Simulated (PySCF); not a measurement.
Molecule: 2-Chlorothiophene (SMILES Clc1cccs1).

Geometry:
```tsv
atom	x (Å)	y (Å)	z (Å)
Cl1	2.731	0.622	-1.024
C2	1.133	0.387	-0.461
C3	0.593	-0.769	0.041
C4	-0.770	-0.595	0.411
C5	-1.227	0.675	0.182
S6	-0.006	1.685	-0.486
H7	1.158	-1.696	0.135
H8	-1.390	-1.387	0.831
H9	-2.221	1.078	0.371
```

Geometry PBE0-D3(BJ)/def2-SVP throughout; GIAO in PySCF 2.14.0 with density-fitted response routines, gas phase, one conformer, non-relativistic; equivalent atoms averaged; functional PBE0.

For orientation, 6-31G* gives these absolute shieldings σ: Cl1 787.2, C2 60.1, C5 73.9, C4 75.5, C3 74.5, S6 320.2, H9 25.29, H8 25.24, H7 25.28 ppm.

A run gave: Cl1 742.3, C2 33.7, C5 49.3, C4 49.3, C3 49.1, S6 239.0, H9 24.12, H8 24.18, H7 24.16 ppm (absolute shieldings σ).

**Question.** Which basis set was used in that run?
A. def2-TZVP
B. IGLO-III
C. pcSseg-2
D. aug-cc-pVDZ
E. 6-31G

**Answer.** C. S6 tells them apart best: pcSseg-2 gives 239.0, IGLO-III gives 248.2, def2-TZVP gives 219.2, 6-31G gives 343.0, aug-cc-pVDZ gives 326.5 ppm.

Cost: 6 timed runs behind this (inputs of 9 atoms) needed 5.4 to 34 s of wall time each (median 21 s), on one thread of Arm Neoverse V1 (where recorded). Of these: PBE0/6-31G NMR shielding, 5.4 s; PBE0/IGLO-III NMR shielding, 34 s. This isn't a like-for-like benchmark. Some hosts were shared with other jobs, which can slow a run.
